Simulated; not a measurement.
A nudged elastic band was laid between two geometries of AlClFH + H2 (6 atoms, charge 0, multiplicity 1).

Method: RKS BLYP-D4/def2-SVP.

| Quantity | Value |
| --- | --- |
| movable images | 9 |
| climbing image | yes |
| spring | 5.0 eV/Å² |
| optimiser | quadratic models (default) |
| start path | through a guess of the saddle point |
| force threshold | 0.05 eV/Å |
| iteration limit | 60 |
| end points | relaxed |

First end point:

```xyz
6
Properties=species:S:1:pos:R:3
Al 0.023 0.157 0.231
Cl -0.058 0.767 2.257
H 1.366 0.085 -0.580
F -1.435 -0.041 -0.574
H 0.015 -2.239 0.522
H 0.120 -1.994 1.244
```

Last end point:

```xyz
6
Properties=species:S:1:pos:R:3
Al 0.170 -0.524 -0.358
Cl 0.211 -0.083 2.324
H 1.291 0.551 -0.684
F -1.439 -0.051 -0.570
H 0.400 -2.091 -0.215
H -0.601 -1.068 2.604
```

What changes between the two ends?

Bonds broken: Al1–Cl2, H5–H6. Bonds formed: Al1–H5, Cl2–H6. AlClFH + H2 becomes AlClFH3.

What energy profile does the band end with?

It converged. The highest image is number 5 of 0 to 10, 1.32 eV above the first end and 0.10 eV above the last; the last end lies 1.22 eV above the first. A vibrational analysis at the climbing image gives one clearly imaginary mode, 382i cm⁻¹: a first-order saddle point. The orbitals stay closed-shell, which can raise the energy where a bond breaks towards radicals; this wasn't checked here.

```json
{"image": "0", "path coordinate (Å)": "0.00", "energy (eV)": "0.00", "Al1–Cl2 (Å)": "2.12", "H5–H6 (Å)": "0.77", "Al1–H5 (Å)": "2.41"}
{"image": "1", "path coordinate (Å)": "0.31", "energy (eV)": "0.03", "Al1–Cl2 (Å)": "2.13", "H5–H6 (Å)": "0.77", "Al1–H5 (Å)": "2.30"}
{"image": "2", "path coordinate (Å)": "0.63", "energy (eV)": "0.18", "Al1–Cl2 (Å)": "2.16", "H5–H6 (Å)": "0.78", "Al1–H5 (Å)": "2.11"}
{"image": "3", "path coordinate (Å)": "0.94", "energy (eV)": "0.58", "Al1–Cl2 (Å)": "2.24", "H5–H6 (Å)": "0.85", "Al1–H5 (Å)": "1.91"}
{"image": "4", "path coordinate (Å)": "1.25", "energy (eV)": "1.14", "Al1–Cl2 (Å)": "2.38", "H5–H6 (Å)": "1.06", "Al1–H5 (Å)": "1.75"}
{"image": "5", "path coordinate (Å)": "1.56", "energy (eV)": "1.32", "Al1–Cl2 (Å)": "2.54", "H5–H6 (Å)": "1.40", "Al1–H5 (Å)": "1.65"}
{"image": "6", "path coordinate (Å)": "1.90", "energy (eV)": "1.29", "Al1–Cl2 (Å)": "2.68", "H5–H6 (Å)": "1.80", "Al1–H5 (Å)": "1.61"}
{"image": "7", "path coordinate (Å)": "2.24", "energy (eV)": "1.26", "Al1–Cl2 (Å)": "2.72", "H5–H6 (Å)": "2.22", "Al1–H5 (Å)": "1.60"}
{"image": "8", "path coordinate (Å)": "2.58", "energy (eV)": "1.23", "Al1–Cl2 (Å)": "2.72", "H5–H6 (Å)": "2.64", "Al1–H5 (Å)": "1.59"}
{"image": "9", "path coordinate (Å)": "2.92", "energy (eV)": "1.22", "Al1–Cl2 (Å)": "2.72", "H5–H6 (Å)": "2.93", "Al1–H5 (Å)": "1.59"}
{"image": "10", "path coordinate (Å)": "3.26", "energy (eV)": "1.22", "Al1–Cl2 (Å)": "2.72", "H5–H6 (Å)": "3.16", "Al1–H5 (Å)": "1.59"}
```

What is the geometry of the highest image?


```xyz
6
Properties=species:S:1:pos:R:3
Al 0.052 -0.414 -0.126
Cl -0.005 0.033 2.369
H 1.367 0.218 -0.723
F -1.458 0.057 -0.699
H 0.063 -1.928 0.534
H 0.013 -1.232 1.745
```

What are the harmonic wavenumbers there?

382i, 136, 304, 446, 603, 691, 819, 888, 954, 1567, 1880, 1951 cm⁻¹.

The band took 10 iterations and about 2.3 core-minutes.

Run time: 2.3 min on 1 thread of Arm Neoverse V1, with other jobs on the host, peak memory 0.11 GiB.
